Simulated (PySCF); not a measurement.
One entry of a table of gas-phase calculations, keyed by method. Lists by class give the value and the number of equivalent atoms.

```json
{
 "formula": "C4H11N",
 "smiles": "CCCNC",
 "inchi": "InChI=1S/C4H11N/c1-3-4-5-2/h5H,3-4H2,1-2H3",
 "charge": 0,
 "multiplicity": 1,
 "geometry_level": "PBE0-D3(BJ)/def2-SVP",
 "atoms_angstrom": [
  ["C", 2.249, -0.933, 0.016],
  ["C", 1.249, 0.166, -0.305],
  ["C", -0.176, -0.183, 0.091],
  ["N", -1.104, 0.855, -0.284],
  ["C", -2.473, 0.579, 0.061],
  ["H", 3.272, -0.64, -0.261],
  ["H", 2.011, -1.861, -0.528],
  ["H", 2.252, -1.173, 1.091],
  ["H", 1.546, 1.098, 0.211],
  ["H", 1.26, 0.399, -1.382],
  ["H", -0.205, -0.425, 1.18],
  ["H", -0.477, -1.115, -0.424],
  ["H", -0.809, 1.741, 0.12],
  ["H", -2.83, -0.302, -0.499],
  ["H", -2.649, 0.368, 1.14],
  ["H", -3.116, 1.426, -0.226]
 ],
 "electronic_structure_code": "PySCF",
 "results": {
  "PBE0-D3(BJ)/def2-SVP geometry optimisation, gas phase": {
   "rotational_constants_GHz": [18.966, 2.047, 1.945]
  },
  "PBE0/pcSseg-1 ground state and GIAO shieldings, non-relativistic": {
   "dipole_D": 0.88,
   "homo_eV": -6.25,
   "lumo_eV": 1.56,
   "shift_vs_computed_TMS_C_by_class_ppm": [
    [57.5, 1],
    [38.5, 1],
    [27.6, 1],
    [13.6, 1]
   ],
   "shift_vs_computed_TMS_H_by_class_ppm": [
    [2.45, 3],
    [2.23, 2],
    [1.34, 2],
    [0.97, 3],
    [-0.71, 1]
   ],
   "shielding_other_nuclei_by_class_ppm": [
    ["N", 219.3, 1]
   ],
   "charges_hirshfeld_e_by_atom": [-0.11, -0.07, -0.03, -0.17, -0.07, 0.04, 0.04, 0.04, 0.03, 0.04, 0.02, 0.03, 0.11, 0.04, 0.02, 0.04]
  },
  "B3LYP/pcJ-1 indirect spin-spin coupling, non-relativistic, gas phase; spin–dipole term left out for some pairs": {
   "largest_one_bond_couplings_by_class_Hz": [
    ["13C–1H", 137.0, 3],
    ["13C–1H", 134.1, 2],
    ["13C–1H", 131.6, 3],
    ["13C–1H", 130.7, 2],
    ["15N–1H", -69.8, 1],
    ["13C–13C", 39.0, 1],
    ["13C–13C", 37.4, 1],
    ["15N–13C", -5.6, 1]
   ]
  }
 }
}
```

The dipole matches unit charges of opposite sign 0.18 Å apart (1 e·Å = 4.8032 D). The rotational constants make it an asymmetric top with κ = (2B − A − C)/(A − C) = -0.99, nearer the prolate limit (−1). With B = h/(8π²I), that is 505.379 GHz u Å² over I, the principal moments of inertia are 26.6, 246.9 and 259.8 u Å² (most abundant isotopes).

 NMR classes are plain means over equivalent atoms (diastereotopic ones count apart unless rotation or inversion swaps them), as if these changed places fast; in this geometry the members of some classes differ.

For the spin–spin coupling job (B3LYP/pcJ-1), hardware: an Intel Xeon at 2.30 GHz with one thread, shared host with 24 logical CPUs at a one-minute load of 14. Cost: 25 s wall, 1.0 GiB resident at most.

The values belong to the conformer `[CH3:1][CH2:2][CH2:3][NH:4][CH3:5]`: C1–C2–C3–N4 -177°, C2–C3–N4–C5 180°.
